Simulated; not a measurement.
Input:

Input:
```yaml
crystal:
  periodic: [false, false, false]
  atoms:
    - {symbol: C, position_ang: [-0.00226556, 0.74468015, -0.37592749]}
    - {symbol: O, position_ang: [0.04576652, 0.09443684, 0.82068210]}
    - {symbol: C, position_ang: [0.04828699, -0.69904179, -0.41916867]}
    - {symbol: H, position_ang: [-0.78219807, 1.46229338, -0.61082909]}
    - {symbol: H, position_ang: [-0.84845617, -1.29597784, -0.55285518]}
    - {symbol: H, position_ang: [0.98839347, -1.19564042, -0.63119565]}
basis:
  gaussian:
    orbitals: cc-pVQZ
hamiltonian:
  xc: pbe
magnetization: {spin_polarized: true, initial_magnetization: 1}
correlation: {method: rpa, electrons: outside_noble_gas}
```

Problem. Which total energy does the run end on?

Solution. -153.20585 Eh (RPA@PBE/cc-pVQZ). The basis has 255 functions.
